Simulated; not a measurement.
Input file:

```yaml
crystal:
  periodic: [false, false, false]
  atoms:
    - { symbol: Si, position_ang: [0.0, 0.0, 0.0] }
    - { symbol: F, position_ang: [0.9996, 0.0, 1.4848] }
    - { symbol: H, position_ang: [1.6189, 0.0, 0.3673] }
    - { symbol: H, position_ang: [-0.6877, 1.1914, -0.4862] }
    - { symbol: O, position_ang: [-0.7913, -1.3709, -0.5594] }
    - { symbol: H, position_ang: [-1.2459, -1.8365, 0.2129] }
basis:
  gaussian: { orbitals: def2-SVP }
hamiltonian:
  xc: b3lyp
  dispersion: d4
relax:
  f_tol: 0.15
  max_steps: 25
  restrain:
    - { distance: [1, 2], at: 0.92, k: 30.0 }
    - { distance: [0, 1], at: 2.79, k: 30.0 }
    - { distance: [0, 2], at: 2.66, k: 30.0 }
```

Launched with:

```bash
$ dft run input.yaml --threads 1 --pin off --max-ram 2048MiB --backend cpu --events-out ev --progress --plain --runs-dir out
```

Hardware: 1 thread of AMD EPYC 9R45 96-Core Processor (Zen 5), on a shared host.

**Question.** Roughly how long does this run take, and how much memory?

**Answer.** 9.2 s, with a peak of 0.15 GiB, for 14 ionic steps.
